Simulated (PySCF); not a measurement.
# SiH3S (SMILES [SiH2]S) at UCCSDT/STO-3G

Aim: the vertical ionisation energy of SiH3S at UCCSDT/STO-3G, from 2 runs. The job is set up through a Python script.

The calculation is run with PySCF 2.14.0.

6 further runs of the same task are left out: 6 set aside as unsound or not needed.

### Step 1. The molecule

SiH3S: 5 atoms, total charge 0, spin state doublet. As SMILES, `[SiH2]S`. The coordinates come from a PBE0-D4/def2-TZVP relaxation. This is one conformer, not always the lowest.

Bond lengths: Si1–S2 2.132 Å, Si1–H3 1.492 Å, Si1–H4 1.488 Å, S2–H5 1.344 Å. Angles: Si1–S2–H5 94.7°, S2–Si1–H3 111.4°, S2–Si1–H4 105.0°, H3–Si1–H4 110.5°.

### Step 2. A single-point energy at UCCSDT/STO-3G

File geometry.xyz:

```xyz
5

Si    -0.096300    -0.694000    -0.309300
S      0.273100     1.406000    -0.294500
H     -0.094500    -1.256800     1.073000
H     -1.440300    -0.843200    -0.929900
H      1.407800     1.314300     0.419300
```

File job.py:

```python
# [SiH2]S
from pyscf import gto, cc

mol = gto.M(
    atom='geometry.xyz',
    max_memory=1860,
    basis='sto-3g',
    verbose=4,
    spin=1,
)

mf = mol.UHF()
mf.conv_tol = 1e-10
mf.kernel()
if not mf.converged:
    mf = mf.newton().run(mf.mo_coeff, mf.mo_occ)

mycc = cc.CCSDT(mf, frozen=10)
mycc.kernel()
e_tot = mycc.e_tot
print('E = %.10f Eh' % e_tot)
```

The run is started by

```sh
OMP_NUM_THREADS=1 python job.py
```

Log:

```text
PySCF version 2.14.0

[INPUT] num. atoms = 5
[INPUT] num. electrons = 33
[INPUT] charge = 0
[INPUT] spin (= nelec alpha-beta = 2S) = 1
[INPUT] symmetry False subgroup None
[INPUT] Mole.unit = angstrom
[INPUT] Symbol           X                Y                Z      unit          X                Y                Z       unit  Magmom
[INPUT]  1 Si    -0.096300000000  -0.694000000000  -0.309300000000 AA   -0.181980625796  -1.311469930448  -0.584492290328 Bohr   0.0
[INPUT]  2 S      0.273100000000   1.406000000000  -0.294500000000 AA    0.516084204619   2.656954931138  -0.556524343684 Bohr   0.0
[INPUT]  3 H     -0.094500000000  -1.256800000000   1.073000000000 AA   -0.178579118771  -2.375007793353   2.027676131658 Bohr   0.0
[INPUT]  4 H     -1.440300000000  -0.843200000000  -0.929900000000 AA   -2.721772537211  -1.593417068233  -1.757256323233 Bohr   0.0
[INPUT]  5 H      1.407800000000   1.314300000000   0.419300000000 AA    2.660356438163   2.483667045516   0.792362164030 Bohr   0.0

nuclear repulsion = 80.9278954524049
number of shells = 13
number of NR pGTOs = 63
number of NR cGTOs = 21
basis = sto-3g
ecp = {}

******** <class 'pyscf.scf.uhf.UHF'> ********
method = UHF
initial guess = minao
damping factor = 0
level_shift factor = 0
DIIS = <class 'pyscf.scf.diis.CDIIS'>
diis_start_cycle = 1
diis_space = 8
diis_damp = 0
SCF conv_tol = 1e-10
SCF conv_tol_grad = None
SCF max_cycles = 50
direct_scf = True
direct_scf_tol = 1e-13
number electrons alpha = 17  beta = 16
Set gradient conv threshold to 1e-05
init E= -679.893917724444
[... the frontier-level lines of each cycle are left out ...]

cycle= 1 E= -680.443187318598  delta_E= -0.549  |g|= 0.17  |ddm|= 1.86
cycle= 2 E= -680.475411658085  delta_E= -0.0322  |g|= 0.0398  |ddm|= 0.404
cycle= 3 E= -680.478202431897  delta_E= -0.00279  |g|= 0.0175  |ddm|= 0.109
cycle= 4 E= -680.479058872936  delta_E= -0.000856  |g|= 0.00713  |ddm|= 0.0751
cycle= 5 E= -680.479227589717  delta_E= -0.000169  |g|= 0.00342  |ddm|= 0.0352
cycle= 6 E= -680.479268090234  delta_E= -4.05e-05  |g|= 0.00109  |ddm|= 0.0213
cycle= 7 E= -680.479271834567  delta_E= -3.74e-06  |g|= 0.000293  |ddm|= 0.00642
cycle= 8 E= -680.479272119739  delta_E= -2.85e-07  |g|= 6.71e-05  |ddm|= 0.00178
cycle= 9 E= -680.479272132686  delta_E= -1.29e-08  |g|= 2.7e-05  |ddm|= 0.000343
cycle= 10 E= -680.479272134959  delta_E= -2.27e-09  |g|= 7.56e-06  |ddm|= 0.000172
cycle= 11 E= -680.479272135119  delta_E= -1.6e-10  |g|= 2.86e-06  |ddm|= 3.67e-05
cycle= 12 E= -680.479272135142  delta_E= -2.3e-11  |g|= 1.11e-06  |ddm|= 1.36e-05
Extra cycle  E= -680.479272135145  delta_E= -2.73e-12  |g|= 7.23e-07  |ddm|= 2.95e-06
converged SCF energy = -680.479272135145  <S^2> = 0.7526168  2S+1 = 2.0026151

******** <class 'pyscf.cc.uccsdt.UCCSDT'> ********
UCCSDT nocc = (np.int64(7), np.int64(6)), nmo = (11, 11)
Allocating only the i<=j<=k part of the T3 amplitude in memory
frozen orbitals 10
max_cycle = 50
conv_tol = 1e-07
conv_tol_normt = 1e-06
diis with the T3 amplitude
diis_space = 6
diis_start_cycle = 0
diis_start_energy_diff = 1e+09
einsum_backend: numpy
_make_eris_incore_UCCSDT
blksize_o_aaa     7    blksize_v_aaa     5
blksize_o_aab     7    blksize_v_aab     5

WARN: A large `blksize_v_aaa` is being used, which may cause large memory consumption
      for storing contraction intermediates. If memory is sufficient, consider using
      `pyscf.cc.uccsdt_highm.UCCSDT` instead.

WARN: A large `blksize_v_aab` is being used, which may cause large memory consumption
      for storing contraction intermediates. If memory is sufficient, consider using
      `pyscf.cc.uccsdt_highm.UCCSDT` instead.

Approximate memory usage estimate
    T3 memory                65.0 KB
    R3 memory                65.0 KB
    ERIs memory               343 KB
    T1-ERIs memory            343 KB
    Intermediates memory      343 KB
    Block workspace           335 KB
Init t2, MP2 energy = -0.0545027478876941
Init E_corr(UCCSDT) = -0.0545027478883518
cycle =  1  E_corr(UCCSDT) = -0.070264392963  dE = -1.576164507442e-02  norm(d tamps) = 6.40575188e-02
cycle =  2  E_corr(UCCSDT) = -0.076487866927  dE = -6.223473964227e-03  norm(d tamps) = 2.88125127e-02
cycle =  3  E_corr(UCCSDT) = -0.080560897526  dE = -4.073030599224e-03  norm(d tamps) = 1.53967759e-02
cycle =  4  E_corr(UCCSDT) = -0.081059214936  dE = -4.983174095937e-04  norm(d tamps) = 6.15484353e-03
cycle =  5  E_corr(UCCSDT) = -0.080987825111  dE =  7.138982459581e-05  norm(d tamps) = 3.69011433e-03
cycle =  6  E_corr(UCCSDT) = -0.081003085981  dE = -1.526087007629e-05  norm(d tamps) = 1.15177788e-03
cycle =  7  E_corr(UCCSDT) = -0.081006735107  dE = -3.649125893235e-06  norm(d tamps) = 4.88092179e-04
cycle =  8  E_corr(UCCSDT) = -0.081005856881  dE =  8.782266733148e-07  norm(d tamps) = 1.83470857e-04
cycle =  9  E_corr(UCCSDT) = -0.081005701504  dE =  1.553765767298e-07  norm(d tamps) = 9.16878373e-05
cycle = 10  E_corr(UCCSDT) = -0.081005497098  dE =  2.044064062179e-07  norm(d tamps) = 3.66092464e-05
cycle = 11  E_corr(UCCSDT) = -0.081005402605  dE =  9.449236097747e-08  norm(d tamps) = 1.57426681e-05
cycle = 12  E_corr(UCCSDT) = -0.081005222978  dE =  1.796269642473e-07  norm(d tamps) = 6.66678912e-06
cycle = 13  E_corr(UCCSDT) = -0.081005105641  dE =  1.173367891183e-07  norm(d tamps) = 3.04834977e-06
cycle = 14  E_corr(UCCSDT) = -0.081005051138  dE =  5.450292345222e-08  norm(d tamps) = 1.61344903e-06
cycle = 15  E_corr(UCCSDT) = -0.081005039353  dE =  1.178589689732e-08  norm(d tamps) = 7.23927350e-07
UCCSDT converged
E(UCCSDT) = -680.5602771744973   E_corr = -0.08100503935259971
E_corr(same-spin) = -0.00367230547053677
E_corr(oppo-spin) = -0.077332733882063
E = -680.5602771745 Eh
```

It took 1 s on 1 thread of Arm Neoverse V2, shared host; peak memory 0.12 GiB.

### Step 3. The singlet cation

File calc.py:

```python
from pyscf import gto, scf, cc

mol = gto.M(
    atom='''
Si  -0.096300  -0.694000  -0.309300
S    0.273100   1.406000  -0.294500
H   -0.094500  -1.256800   1.073000
H   -1.440300  -0.843200  -0.929900
H    1.407800   1.314300   0.419300
''',
    spin=0,
    charge=1,
    max_memory=1860,
    basis='sto-3g',
    verbose=3,
)

myscf = scf.RHF(mol)
myscf.conv_tol = 1e-10
myscf.kernel()
if not myscf.converged:
    myscf = myscf.newton().run(myscf.mo_coeff, myscf.mo_occ)

mycc = cc.CCSDT(myscf, frozen=10)
mycc.kernel()
energy = mycc.e_tot
print(f'total energy: {energy:.8f} hartree')
```

The run is started by

```sh
OMP_NUM_THREADS=1 python calc.py
```

Log:

```text
converged SCF energy = -680.278970333669
_make_eris_incore_RCCSDT

WARN: A large `blksize` is being used, which may cause large memory consumption
      for storing contraction intermediates. If memory is sufficient, consider using
      `pyscf.cc.rccsdt_highm.RCCSDT` instead.

WARN: A large `blksize_oovv` is being used, which may cause large memory consumption
      for storing contraction intermediates. If memory is sufficient, consider using
      `pyscf.cc.rccsdt_highm.RCCSDT` instead.

WARN: A large `blksize_oooo` is being used, which may cause large memory consumption
      for storing contraction intermediates. If memory is sufficient, consider using
      `pyscf.cc.rccsdt_highm.RCCSDT` instead.

RCCSDT converged
E(RCCSDT) = -680.4019846798313   E_corr = -0.1230143461620612
E_corr(same-spin) = -0.0104920620401544
E_corr(oppo-spin) = -0.112522284121907
total energy: -680.40198468 hartree
```

Run time: 0.8 s. Hardware: 1 thread of Arm Neoverse V2, shared host; peak memory 0.1 GiB.

### Step 4. Summary of results

At UCCSDT/STO-3G, 10 core orbitals frozen:

| quantity | value |
| --- | --- |
| doublet SiH3S: total energy | -680.56028 Eh |
| doublet SiH3S: dipole moment (Hartree–Fock density) | 1.59 D |
| doublet SiH3S: HOMO energy (Hartree–Fock orbitals) (highest over α and β) | -5.80 eV |
| doublet SiH3S: LUMO energy (Hartree–Fock orbitals) (lowest over α and β) | 5.83 eV |
| doublet SiH3S: correlation energy (10 core orbitals frozen) | -81.0 mEh |
| doublet SiH3S: ⟨S²⟩ of the reference determinant | 0.753 |
| doublet SiH3S: T1 diagnostic | 0.013 |
| singlet cation: total energy | -680.40198 Eh |
| singlet cation: HOMO energy (Hartree–Fock orbitals) | -14.77 eV |
| singlet cation: LUMO energy (Hartree–Fock orbitals) | -4.65 eV |
| singlet cation: HOMO–LUMO gap (Hartree–Fock orbitals) | 10.13 eV |
| singlet cation: correlation energy (10 core orbitals frozen) | -123.0 mEh |
| singlet cation: T1 diagnostic | 0.060 |
| vertical ionisation energy (to the singlet cation) | 4.307 eV |

Removing an electron at fixed nuclei costs 4.31 eV (416 kJ/mol). Only the singlet of the ionised species was computed; a triplet could lie lower. In a minimal basis such a difference can be off by several eV, whatever the method. The T1 diagnostic (singlet cation) of 0.060 is above the customary mark for such species, so a single reference may not serve.
